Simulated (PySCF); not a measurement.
PySCF input (M06-2X/def2-TZVPD):

```python
from pyscf import gto, scf, dft

mol = gto.M(
    atom='''
    S     0.00000000    0.00000000    0.00000000
    ''',
    basis='def2-tzvpd',
    charge=0,
    spin=2,
    symmetry='D2h',
    verbose=4,
)

mf = dft.UKS(mol, xc='m062x').density_fit(auxbasis='def2-universal-jkfit')
mf.grids.level = 4
mf.conv_tol = 1e-9
mf.max_cycle = 100
mf.max_memory = 1500
mf.kernel()
if not mf.converged:
    mf = mf.newton()
    mf.kernel(mf.make_rdm1())
mf.analyze()
```

End of the output:

```
Extra cycle  E= -398.094786853559  delta_E= -5.68e-14  |g|= 1.32e-07  |ddm|= 6.69e-07
converged SCF energy = -398.094786853559  <S^2> = 2.0051981  2S+1 = 3.0034634
**** SCF Summaries ****
Total Energy =                        -398.094786853558958
Nuclear Repulsion Energy =               0.000000000000000
One-electron Energy =                 -549.552732111138766
Two-electron Energy =                  151.457945257579780
Two-electron Coulomb Energy =          177.077217300057043
DFT Exchange-Correlation Energy =      -25.619272042477270
HOMO-LUMO gap [eV] =                     4.921803677060734
Wave-function symmetry = B1g
alpha occupancy for each irrep:     Ag  B1g  B2g  B3g   Au  B1u  B2u  B3u
                                     3    0    0    0    0    2    2    2
beta  occupancy for each irrep:     Ag  B1g  B2g  B3g   Au  B1u  B2u  B3u
                                     3    0    0    0    0    2    1    1
**** MO energy ****
alpha MO #1 (Ag #1), energy= -89.9647702471008 occ= 1
alpha MO #2 (Ag #2), energy= -8.3124668674877 occ= 1
alpha MO #3 (B2u #1), energy= -6.24216988098093 occ= 1
alpha MO #4 (B3u #1), energy= -6.24216988098093 occ= 1
alpha MO #5 (B1u #1), energy= -6.22483569677952 occ= 1
alpha MO #6 (Ag #3), energy= -0.810284148976809 occ= 1
alpha MO #7 (B2u #2), energy= -0.389927466834477 occ= 1
alpha MO #8 (B3u #2), energy= -0.389927466834477 occ= 1
alpha MO #9 (B1u #2), energy= -0.349507461498757 occ= 1
alpha MO #10 (B2u #3), energy= 0.0442371171452436 occ= 0
alpha MO #11 (B3u #3), energy= 0.0442371171452436 occ= 0
alpha MO #12 (B1u #3), energy= 0.050178293635323 occ= 0
alpha MO #13 (Ag #4), energy= 0.0684211768042715 occ= 0
alpha MO #14 (B1g #1), energy= 0.166362481098765 occ= 0
alpha MO #15 (Ag #5), energy= 0.166362483365241 occ= 0
alpha MO #16 (B2g #1), energy= 0.17149992335724 occ= 0
alpha MO #17 (B3g #1), energy= 0.171499923357241 occ= 0
alpha MO #18 (Ag #6), energy= 0.172648952741423 occ= 0
alpha MO #19 (B2u #4), energy= 0.400672374775475 occ= 0
alpha MO #20 (B3u #4), energy= 0.400672374775478 occ= 0
alpha MO #21 (B1u #4), energy= 0.41068500799993 occ= 0
alpha MO #22 (B1g #2), energy= 0.492446710572987 occ= 0
alpha MO #23 (Ag #7), energy= 0.492446712474628 occ= 0
alpha MO #24 (B2g #2), energy= 0.510607541326905 occ= 0
alpha MO #25 (B3g #2), energy= 0.510607541326905 occ= 0
alpha MO #26 (Ag #8), energy= 0.514965811431484 occ= 0
alpha MO #27 (Ag #9), energy= 0.64056472182066 occ= 0
alpha MO #28 (B1g #3), energy= 1.56080408912852 occ= 0
alpha MO #29 (Ag #10), energy= 1.56080408965342 occ= 0
alpha MO #30 (B2g #3), energy= 1.58934503462297 occ= 0
alpha MO #31 (B3g #3), energy= 1.58934503462297 occ= 0
alpha MO #32 (Ag #11), energy= 1.59850813464727 occ= 0
alpha MO #33 (B2u #5), energy= 1.60953800582514 occ= 0
alpha MO #34 (B3u #5), energy= 1.60953800582514 occ= 0
alpha MO #35 (Au #1), energy= 1.63424922658908 occ= 0
alpha MO #36 (B1u #5), energy= 1.63424922658515 occ= 0
alpha MO #37 (B2u #6), energy= 1.64740937317621 occ= 0
alpha MO #38 (B3u #6), energy= 1.64740937317621 occ= 0
alpha MO #39 (B1u #6), energy= 1.6534958642218 occ= 0
alpha MO #40 (B2u #7), energy= 1.81036573328923 occ= 0
alpha MO #41 (B3u #7), energy= 1.81036573328924 occ= 0
alpha MO #42 (B1u #7), energy= 1.84488226185363 occ= 0
alpha MO #43 (B2u #8), energy= 8.85377425901488 occ= 0
alpha MO #44 (B3u #8), energy= 8.8537742590149 occ= 0
alpha MO #45 (B1u #8), energy= 8.89247850937585 occ= 0
alpha MO #46 (Ag #12), energy= 18.0264392681996 occ= 0
beta  MO #1 (Ag #1), energy= -89.9459737607953 occ= 1
beta  MO #2 (Ag #2), energy= -8.30705186496743 occ= 1
beta  MO #3 (B1u #1), energy= -6.2184980871618 occ= 1
beta  MO #4 (B2u #1), energy= -6.21415094638323 occ= 1
beta  MO #5 (B3u #1), energy= -6.21415094638323 occ= 1
beta  MO #6 (Ag #3), energy= -0.690585659301519 occ= 1
beta  MO #7 (B1u #2), energy= -0.313076911234592 occ= 1
beta  MO #8 (B2u #2), energy= -0.132203960718828 occ= 0
beta  MO #9 (B3u #2), energy= -0.132203960718831 occ= 0
beta  MO #10 (Ag #4), energy= 0.0222522356538342 occ= 0
beta  MO #11 (B1u #3), energy= 0.0459960171688998 occ= 0
beta  MO #12 (B2u #3), energy= 0.0537687894474246 occ= 0
beta  MO #13 (B3u #3), energy= 0.0537687894474228 occ= 0
beta  MO #14 (B1g #1), energy= 0.114076494287307 occ= 0
beta  MO #15 (Ag #5), energy= 0.114076522066905 occ= 0
beta  MO #16 (Ag #6), energy= 0.151196990164092 occ= 0
beta  MO #17 (B2g #1), energy= 0.155650044131469 occ= 0
beta  MO #18 (B3g #1), energy= 0.155650044131469 occ= 0
beta  MO #19 (B2u #4), energy= 0.361634838850348 occ= 0
beta  MO #20 (B3u #4), energy= 0.361634838850346 occ= 0
beta  MO #21 (B1u #4), energy= 0.401150698061977 occ= 0
beta  MO #22 (B2g #2), energy= 0.53327075318364 occ= 0
beta  MO #23 (B3g #2), energy= 0.53327075318364 occ= 0
beta  MO #24 (B1g #2), energy= 0.539179491261542 occ= 0
beta  MO #25 (Ag #7), energy= 0.53917951791058 occ= 0
beta  MO #26 (Ag #8), energy= 0.549926624656369 occ= 0
beta  MO #27 (Ag #9), energy= 0.664873822323592 occ= 0
beta  MO #28 (B1g #3), energy= 1.60842472464542 occ= 0
beta  MO #29 (Ag #10), energy= 1.60842474478893 occ= 0
beta  MO #30 (Ag #11), energy= 1.6106049157235 occ= 0
beta  MO #31 (B2g #3), energy= 1.6264193573848 occ= 0
beta  MO #32 (B3g #3), energy= 1.6264193573848 occ= 0
beta  MO #33 (B1u #5), energy= 1.66682663852911 occ= 0
beta  MO #34 (Au #1), energy= 1.66682665749328 occ= 0
beta  MO #35 (B1u #6), energy= 1.66838753021653 occ= 0
beta  MO #36 (B2u #5), energy= 1.68008113306098 occ= 0
beta  MO #37 (B3u #5), energy= 1.68008113306098 occ= 0
beta  MO #38 (B2u #6), energy= 1.69132702505344 occ= 0
beta  MO #39 (B3u #6), energy= 1.69132702505344 occ= 0
beta  MO #40 (B1u #7), energy= 1.86871387710403 occ= 0
beta  MO #41 (B2u #7), energy= 1.89120930116565 occ= 0
beta  MO #42 (B3u #7), energy= 1.89120930116564 occ= 0
beta  MO #43 (B1u #8), energy= 8.91832846069832 occ= 0
beta  MO #44 (B2u #8), energy= 8.93599279946882 occ= 0
beta  MO #45 (B3u #8), energy= 8.93599279946882 occ= 0
beta  MO #46 (Ag #12), energy= 18.0352830800193 occ= 0
 ** Mulliken pop alpha/beta on meta-lowdin orthogonal AOs **
 ** Mulliken pop       alpha | beta **
pop of  0 S 1s        0.99999 | 0.99999
pop of  0 S 2s        0.99989 | 0.99987
pop of  0 S 3s        0.99901 | 0.99954
pop of  0 S 4s        0.00015 | 0.00017
pop of  0 S 5s        0.00006 | 0.00009
pop of  0 S 6s        0.00002 | 0.00003
pop of  0 S 2px       0.99999 | 0.99990
pop of  0 S 2py       0.99999 | 0.99990
pop of  0 S 2pz       0.99999 | 0.99999
pop of  0 S 3px       0.99889 | 0.00008
pop of  0 S 3py       0.99889 | 0.00008
pop of  0 S 3pz       0.99965 | 0.99798
pop of  0 S 4px       0.00084 | 0.00001
pop of  0 S 4py       0.00084 | 0.00001
pop of  0 S 4pz       0.00004 | 0.00181
pop of  0 S 5px       0.00001 | 0.00001
pop of  0 S 5py       0.00001 | 0.00001
pop of  0 S 5pz       0.00001 | 0.00001
pop of  0 S 6px       0.00010 | 0.00000
pop of  0 S 6py       0.00010 | 0.00000
pop of  0 S 6pz       0.00010 | 0.00014
pop of  0 S 7px       0.00003 | 0.00000
pop of  0 S 7py       0.00003 | 0.00000
pop of  0 S 7pz       0.00002 | 0.00001
pop of  0 S 3dxy      0.00000 | 0.00000
pop of  0 S 3dyz      0.00000 | 0.00000
pop of  0 S 3dz^2     0.00086 | 0.00030
pop of  0 S 3dxz      0.00000 | 0.00000
pop of  0 S 3dx2-y2    0.00000 | 0.00000
pop of  0 S 4dxy      0.00000 | 0.00000
pop of  0 S 4dyz      0.00000 | 0.00000
pop of  0 S 4dz^2     0.00001 | 0.00001
pop of  0 S 4dxz      0.00000 | 0.00000
pop of  0 S 4dx2-y2    0.00000 | 0.00000
pop of  0 S 5dxy      0.00000 | 0.00000
pop of  0 S 5dyz      0.00000 | 0.00000
pop of  0 S 5dz^2     0.00000 | 0.00000
pop of  0 S 5dxz      0.00000 | 0.00000
pop of  0 S 5dx2-y2    0.00000 | 0.00000
pop of  0 S 4f-3      0.00000 | 0.00000
pop of  0 S 4f-2      0.00000 | 0.00000
pop of  0 S 4f-1      0.00015 | 0.00000
pop of  0 S 4f+0      0.00019 | 0.00005
pop of  0 S 4f+1      0.00015 | 0.00000
pop of  0 S 4f+2      0.00000 | 0.00000
pop of  0 S 4f+3      0.00000 | 0.00000
In total             9.00000 | 7.00000
 ** Mulliken atomic charges   ( Nelec_alpha | Nelec_beta ) **
charge of  0S =     -0.00000  (     9.00000      7.00000 )
Dipole moment(X, Y, Z, Debye):  0.00000,  0.00000,  0.00000
```
